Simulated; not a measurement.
Pulling on the Si1–H2 bond in SiH (multiplicity 2 held). Energies count from the point at 1.530 Å.


R- and RO- levels are restricted; in cc, def2 and unpolarised 6-31G sets they are followed outwards from rest. Active spaces are followed from rest. Full CI gives the lowest state of the spin. Levels need not reach the same state.

Frozen-core correlation.

Programs: an electronic-structure code. Each number belongs to the level named beside it.

Energies in kJ/mol.

```csv
R (Å),RO-HF/cc-pV(D+d)Z,"FIC-NEVPT4(SD) on CASSCF(5,5)/cc-pV(D+d)Z","FIC-MRCISD+Q on CASSCF(5,5)/cc-pV(D+d)Z",FCI/cc-pV(D+d)Z
1.224,108,111,111,111
1.377,20,23,22,22
1.530,0,0,0,0
1.683,16,12,13,13
1.835,51,41,42,42
2.065,116,96,97,97
2.294,185,148,150,150
2.677,291,215,217,218
3.059,381,253,254,256
3.518,467,272,273,274
4.130,553,279,280,280
4.895,623,281,281,282
6.118,681,281,282,282
```

Doubts at one or more of the structures used: a restricted determinant that unrestricted orbitals would lower (RO-HF/cc-pV(D+d)Z).
